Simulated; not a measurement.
Input:

Input:
```yaml
crystal:
  periodic: [false, false, false]
  atoms:
    - {symbol: C, position_ang: [0.05713489, 0.62201518, 0.05144694]}
    - {symbol: N, position_ang: [-0.00528734, -0.81344612, 0.05212403]}
    - {symbol: H, position_ang: [-0.94857585, 1.06891843, 0.03510111]}
    - {symbol: H, position_ang: [-0.51054075, -1.09359063, -0.79570070]}
    - {symbol: H, position_ang: [0.58587122, 0.98412688, 0.93348780]}
    - {symbol: H, position_ang: [0.56744742, 1.00257708, -0.84643810]}
basis:
  gaussian:
    orbitals: cc-pVTZ
magnetization: {spin_polarized: true, initial_magnetization: 1}
correlation: {method: ccsd_t, electrons: outside_noble_gas}
```

### Question
Predict the final energy.

### Answer
-95.02844 Eh (CCSD(T)/cc-pVTZ). The basis has 116 functions.

It need not be the lowest isomer of its formula.
